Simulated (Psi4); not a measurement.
The Psi4 input:
```
memory 2 GB

molecule mol {
-1 5
C     0.000708    1.571299   -0.363228
S    -0.000991    0.130738    0.536576
C     0.000784   -1.561197   -0.442108
H     0.907034    1.716463   -0.964811
H    -0.903377    1.716504   -0.968163
H    -0.000609   -2.352947    0.300181
H    -0.891040   -1.616197   -1.061855
H     0.894894   -1.616237   -1.058548
}

set {
  basis 6-31g
  reference uks
}

energy('blyp')
print_variables()
```

Question: Estimate the <S^2> that BLYP/6-31G (Psi4 1.11) returns for this input.

Answer: 6.002 (a pure quintet has 6, so there is almost no spin contamination)

Question: What total energy does BLYP/6-31G give?

Answer: -476.8600 Eh

A gas-phase anion may not be bound at this level; its values then depend on the basis.

The input sets a quintet, which is an excited state of this anion, CH3SCH2−: its ground state is a closed-shell singlet.
